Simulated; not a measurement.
Breaking the C1–S2 bond in CS (multiplicity 1 held). Energies count from the point at 1.532 Å.


R- and RO- levels are restricted; in cc, def2 and unpolarised 6-31G sets they are followed outwards from rest. Unrestricted levels (U-) break spin symmetry where that is lower. Active spaces are followed from rest. Curves can end on different states.

Frozen-core correlation.

Run with an electronic-structure code (Gaussian orbitals). Values without a source in brackets are computed.

| level | energy at R = 6.128 Å (kJ/mol) |
|---|---|
| U-HF/cc-pV(T+d)Z | 404.8 |
| R-PBE/cc-pV(T+d)Z | 969.6 |
| U-PBE/cc-pV(T+d)Z | … |
| U-r2SCAN/cc-pV(T+d)Z | 704.7 |
| U-B3LYP/cc-pV(T+d)Z | 693.5 |
| R-wB97X-V/cc-pV(T+d)Z | 1018.3 |
| R-SCS-MP2/cc-pV(T+d)Z | 1024.0 |
| SC-NEVPT2 on CASSCF(10,8)/cc-pV(T+d)Z | 695.7 |
| FIC-MRCISD+Q on CASSCF(10,8)/cc-pV(T+d)Z | 682.9 |

Question: Complete the blanks.

Answer: 
- U-PBE/cc-pV(T+d)Z, energy at R = 6.128 Å (kJ/mol): 749.1

Doubts at one or more of the structures used: a spin-contaminated determinant (U-HF/cc-pV(T+d)Z, U-PBE/cc-pV(T+d)Z, U-r2SCAN/cc-pV(T+d)Z, U-B3LYP/cc-pV(T+d)Z); a restricted determinant that unrestricted orbitals would lower (R-PBE/cc-pV(T+d)Z, R-wB97X-V/cc-pV(T+d)Z, R-SCS-MP2/cc-pV(T+d)Z).

The program is a first-principles code.
